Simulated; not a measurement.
Total energies of C₂H₃NO₃ (`N#COC(O)O`).

```xyz
9

N    -2.212   -1.415   -0.647
C    -1.647   -0.479   -0.269
O    -0.982    0.530    0.144
C     0.496    0.407   -0.141
O     1.084    1.464    0.429
O     0.956   -0.757    0.389
H     0.574    0.477   -1.229
H     1.184    1.288    1.374
H     0.546   -1.514   -0.049
```

The species carries charge 0 and has multiplicity 1. The geometry is a stationary point of PBE0-D4/def2-TZVP. It is one conformer, not always the lowest. Basis def2-TZVPP.

RPA on PBE orbitals: Hartree–Fock energy of these orbitals -356.57037 Eh, correlation -1.83435 Eh (frozen core).

```
 functional           kind  energy without D4 (Eh)  D4 term (kJ/mol)
LDA (SPW92)            LDA              -355.82213                 –
   PBE-QIDH  double hybrid              -358.11184                 –
```

(1) Give the same for PBE, revPBE, BLYP, r2SCAN, B97M-V, PBE0, B3LYP, r2SCANh, r2SCAN0, HSE06 (plane-wave form), BHLYP, CAM-B3LYP, LC-ωPBE, ωB97X-V, ωB97M-V, B2PLYP. (Estimate.)

B3LYP takes the VWN-RPA correlation (the form of Gaussian; ORCA's B3LYP/G). HSE06 is the plane-wave form, built on full-range PBE exchange. The double hybrids freeze the cores in their second-order part.

Answers

(1) The program gave:
```json
{"functional": "PBE", "kind": "GGA", "energy without D4 (Eh)": "-358.17161", "D4 term (kJ/mol)": "-15.4"}
{"functional": "revPBE", "kind": "GGA", "energy without D4 (Eh)": "-358.45172", "D4 term (kJ/mol)": "-54.9"}
{"functional": "BLYP", "kind": "GGA", "energy without D4 (Eh)": "-358.49163", "D4 term (kJ/mol)": "-34.8"}
{"functional": "r2SCAN", "kind": "meta-GGA", "energy without D4 (Eh)": "-358.37651", "D4 term (kJ/mol)": "-3.9"}
{"functional": "B97M-V", "kind": "meta-GGA with VV10", "energy without D4 (Eh)": "-358.47958", "D4 term (kJ/mol)": "–"}
{"functional": "PBE0", "kind": "global hybrid, 25 % exact exchange", "energy without D4 (Eh)": "-358.16550", "D4 term (kJ/mol)": "-12.8"}
{"functional": "B3LYP", "kind": "global hybrid, 20 %", "energy without D4 (Eh)": "-358.55690", "D4 term (kJ/mol)": "-24.5"}
{"functional": "r2SCANh", "kind": "meta-GGA hybrid, 10 %", "energy without D4 (Eh)": "-358.35269", "D4 term (kJ/mol)": "-4.0"}
{"functional": "r2SCAN0", "kind": "meta-GGA hybrid, 25 %", "energy without D4 (Eh)": "-358.31856", "D4 term (kJ/mol)": "-4.4"}
{"functional": "HSE06 (plane-wave form)", "kind": "screened hybrid", "energy without D4 (Eh)": "-358.14924", "D4 term (kJ/mol)": "-11.7"}
{"functional": "BHLYP", "kind": "global hybrid, 50 %", "energy without D4 (Eh)": "-358.36423", "D4 term (kJ/mol)": "-16.5"}
{"functional": "CAM-B3LYP", "kind": "range-separated hybrid", "energy without D4 (Eh)": "-358.42553", "D4 term (kJ/mol)": "-12.7"}
{"functional": "LC-ωPBE", "kind": "long-range corrected hybrid", "energy without D4 (Eh)": "-358.33078", "D4 term (kJ/mol)": "–"}
{"functional": "ωB97X-V", "kind": "range-separated hybrid GGA with VV10", "energy without D4 (Eh)": "-358.43998", "D4 term (kJ/mol)": "–"}
{"functional": "ωB97M-V", "kind": "range-separated hybrid meta-GGA with VV10", "energy without D4 (Eh)": "-358.45740", "D4 term (kJ/mol)": "–"}
{"functional": "B2PLYP", "kind": "double hybrid", "energy without D4 (Eh)": "-358.31257", "D4 term (kJ/mol)": "–"}
```

LC-ωPBE has ω = 0.4 bohr⁻¹.

Wall times of runs on this molecule (9 atoms): LC-wPBE/def2-TZVPP single point, 1.6 s; PBE0-D4/def2-TZVPP single point, 1.6 s; B97M-V/def2-TZVPP single point, 3.6 s; wB97M-V/def2-TZVPP single point, 4.9 s; PBE0-D4/def2-TZVP relaxation, 19 s; PBE0-D4/def2-TZVP vibrational analysis, 86 s. They ran on 4 threads (processor not recorded). The program was a development build.
